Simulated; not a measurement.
# CCSD/cc-pVDZ (accuracy low, paw set gaussian, start density atoms) run of C3H6O3 (SMILES C1OCOCO1)

What is the vertical ionisation energy of C3H6O3 at CCSD/cc-pVDZ (accuracy low, paw set gaussian, start density atoms)? 

The calculation is run with an electronic-structure code.

6 further runs of the same task are left out: 1 for a known fault of the program, 2 that didn't finish, 3 set aside as unsound or not needed.

## Step 1: Starting point

C3H6O3 has 12 atoms, charge 0, and is taken as a singlet. As SMILES, `C1OCOCO1`. The coordinates come from a PBE0-D4/def2-TZVP relaxation. This is one conformer, not always the lowest.

Bond lengths: C1–O2 1.399 Å, O2–C3 1.399 Å, C3–O4 1.399 Å, O4–C5 1.399 Å, C1–O6 1.399 Å, C5–O6 1.399 Å, C1–H7 1.088 Å, C1–H8 1.105 Å, C3–H9 1.105 Å, C3–H10 1.088 Å, C5–H11 1.105 Å, C5–H12 1.088 Å. Some angles: C1–O2–C3 109.5°, O2–C1–O6 111.5°, O2–C3–O4 111.5°, C3–O4–C5 109.5°, O4–C5–O6 111.5°, C1–O6–C5 109.5°, O2–C1–H7 107.9°, O2–C1–H8 109.5°, O6–C1–H7 107.9°, O6–C1–H8 109.5°.

## Step 2: The energy at CCSD/cc-pVDZ (accuracy low, paw set gaussian, start density atoms)

Contents of input.yaml:

```yaml
crystal:
  periodic: [false, false, false]
  atoms:
    - {symbol: C, position_ang: [1.263760, 0.018460, 0.381760]}
    - {symbol: O, position_ang: [0.396100, 0.903550, 1.029790]}
    - {symbol: C, position_ang: [-0.789660, 1.015690, 0.296620]}
    - {symbol: O, position_ang: [-1.402230, -0.229290, 0.120720]}
    - {symbol: C, position_ang: [-0.513520, -1.101480, -0.516230]}
    - {symbol: O, position_ang: [0.675840, -1.238480, 0.206870]}
    - {symbol: H, position_ang: [2.142230, -0.108680, 1.011220]}
    - {symbol: H, position_ang: [1.545650, 0.433620, -0.602970]}
    - {symbol: H, position_ang: [-0.571510, 1.461810, -0.690750]}
    - {symbol: H, position_ang: [-1.472820, 1.646940, 0.861330]}
    - {symbol: H, position_ang: [-0.287280, -0.722120, -1.529350]}
    - {symbol: H, position_ang: [-0.986560, -2.080020, -0.568990]}
basis:
  gaussian: {orbitals: cc-pVDZ}
total_charge: 0
hamiltonian: {pseudopotentials: {relativity: none}}
correlation: {method: ccsd, electrons: outside_noble_gas}
accuracy: low
output: {orbitals: {seedname: orbitals}}
```

Run with:

```
dft run input.yaml --threads 1 --pin off --max-ram 2610MiB --events-out events.jsonl --progress --plain --runs-dir runs
```

The program printed:

```text
Warning: RAYON_NUM_THREADS=1 ignored (pool sized by the plan → 1); use --threads N
Functional definition: HF
  name "HF"
  exchange = exact_x
  correlation = 0
1032 factors; integrals over basis functions are off by at most 1.1e-3 eV
mean field evaluation 1: about -9293.9851 eV, gradient 3.8e1 eV
mean field evaluation 2: about -9294.2729 eV, gradient 3.8e1 eV
mean field evaluation 4: about -9297.4885 eV, gradient 4.1e0 eV
mean field evaluation 8: about -9297.5404 eV, gradient 1.7e-1 eV
mean field evaluation 16: about -9296.6004 eV, gradient 1.8e1 eV
mean field -9297.54055235 eV, -341.6783131995 hartree, gradient 1.4e-6 eV, S^2 0.000000; 0 other end points of the search recorded, 0 dependent functions left out
6 core orbitals not correlated: weight in the atoms' cores, before any rotation towards them, 1.000 or more for the frozen orbitals, at most 0.000 for the correlated occupied ones
reference -9297.54055235 eV, -341.6783131995 hartree; 18, 18 occupied and 90, 90 virtual orbitals, 1032 factors
second order -26.01375863 eV of doubles, -0.00000000 eV of singles
cycle   1  -26.39753278 eV  change   -3.8e-1 eV  update   1.1e-1
cycle   2  -27.05764740 eV  change   -6.6e-1 eV  update   3.0e-2
cycle   3  -27.21068414 eV  change   -1.5e-1 eV  update   1.6e-2
cycle   4  -27.20069679 eV  change    1.0e-2 eV  update   3.5e-3
cycle   5  -27.20103490 eV  change   -3.4e-4 eV  update   1.6e-3
cycle   6  -27.20173282 eV  change   -7.0e-4 eV  update   4.8e-4
cycle   7  -27.20131002 eV  change    4.2e-4 eV  update   1.6e-4
cycle   8  -27.20119239 eV  change    1.2e-4 eV  update   4.7e-5
cycle   9  -27.20121081 eV  change   -1.8e-5 eV  update   1.5e-5
Total energy: -9324.74176316 eV, -342.6779392592 hartree
```

Wall time 5.1 s (1 thread of AMD EPYC 9R45 (Zen 5), shared host); peak memory 0.68 GiB.

## Step 3: The doublet cation, same level

input.yaml, as its differences from that of step 2:

```diff
@@ -17,6 +17,7 @@
   gaussian: {orbitals: cc-pVDZ}
-total_charge: 0
+magnetization: {spin_polarized: true, initial_magnetization: 1}
+correlation: {method: ccsd, electrons: outside_noble_gas}
+total_charge: 1
 hamiltonian: {pseudopotentials: {relativity: none}}
-correlation: {method: ccsd, electrons: outside_noble_gas}
+output: {orbitals: {seedname: orbitals}}
 accuracy: low
-output: {orbitals: {seedname: orbitals}}
```

Run with:

```
dft run input.yaml --threads 1 --pin off --max-ram 2610MiB --events-out events.jsonl --progress --plain --runs-dir runs
```

The program printed, shortened:

```text
Warning: RAYON_NUM_THREADS=1 ignored (pool sized by the plan → 1); use --threads N
[... 2 set-up lines as earlier in the session ...]
[...]
1032 factors; integrals over basis functions are off by at most 1.1e-3 eV
[...]
mean field -9287.77234600 eV, -341.3193382375 hartree, gradient 4.9e-6 eV, S^2 0.761756; 16 other end points of the search recorded, 0 dependent functions left out
determinant -9287.77234600 eV, -341.3193382375 hartree, with singles and doubles -9314.07976518 eV, -342.2861180602 hartree
determinant -9287.77200187 eV, -341.3193255907 hartree, with singles and doubles -9314.07934426 eV, -342.2861025917 hartree
determinant -9286.89052810 eV, -341.2869320272 hartree, with singles and doubles -9313.87225073 eV, -342.2784920450 hartree
determinant -9286.89003338 eV, -341.2869138465 hartree, with singles and doubles -9313.87183633 eV, -342.2784768159 hartree
[...]
determinant -9287.77200187 eV, -341.3193255907 hartree, with singles and doubles -9314.14630483 eV, -342.2885633474 hartree
determinant -9286.89052810 eV, -341.2869320272 hartree, with singles and doubles -9313.88701156 eV, -342.2790344953 hartree
determinant -9286.89003338 eV, -341.2869138465 hartree, with singles and doubles -9313.88662507 eV, -342.2790202923 hartree
determinant -9286.73902958 eV, -341.2813645593 hartree, with singles and doubles -9314.09260505 eV, -342.2865899167 hartree
determinant -9286.49500085 eV, -341.2723966687 hartree, with singles and doubles -9314.09053017 eV, -342.2865136665 hartree
6 core orbitals not correlated: weight in the atoms' cores, before any rotation towards them, 1.000 or more for the frozen orbitals, at most 0.000 for the correlated occupied ones
reference -9287.77234600 eV, -341.3193382375 hartree; 18, 17 occupied and 90, 91 virtual orbitals, 1032 factors
second order -24.75406264 eV of doubles, -0.00000000 eV of singles
cycle   1  -26.37443323 eV  change    6.3e-7 eV  update   4.7e-6
Total energy: -9314.14677923 eV, -342.2885807813 hartree
```

It took 6.8 min on 1 thread of AMD EPYC 9R45 (Zen 5), shared host; peak memory 1.8 GiB.

## Step 4: Outcome

At CCSD/cc-pVDZ (accuracy low, paw set gaussian, start density atoms), 6 core orbitals frozen:

| quantity | value |
| --- | --- |
| singlet C3H6O3: total energy | -342.67794 Eh |
| singlet C3H6O3: HOMO energy (Hartree–Fock orbitals) | -11.98 eV |
| singlet C3H6O3: LUMO energy (Hartree–Fock orbitals) | 5.08 eV |
| singlet C3H6O3: HOMO–LUMO gap (Hartree–Fock orbitals) | 17.06 eV |
| singlet C3H6O3: correlation energy (6 core orbitals frozen) | -999.6 mEh |
| singlet C3H6O3: T1 diagnostic | 0.012 |
| doublet cation: total energy | -342.28858 Eh |
| doublet cation: HOMO energy (Hartree–Fock orbitals) (highest over α and β) | -18.29 eV |
| doublet cation: LUMO energy (Hartree–Fock orbitals) (lowest over α and β) | -7.04 eV |
| doublet cation: correlation energy (6 core orbitals frozen) | -969.2 mEh |
| doublet cation: ⟨S²⟩ of the reference determinant | 0.762 |
| doublet cation: T1 diagnostic | 0.055 |
| vertical ionisation energy (to the doublet cation) | 10.595 eV |

**Reading.** The vertical ionisation energy comes to 10.59 eV (244 kcal/mol). The accuracy setting (singlet C3H6O3) is loose, so the last digits carry no meaning. The T1 diagnostic (doublet cation) of 0.055 is above the customary mark for such species, so a single reference may not serve. The accuracy setting (doublet cation) is loose, so the last digits carry no meaning.
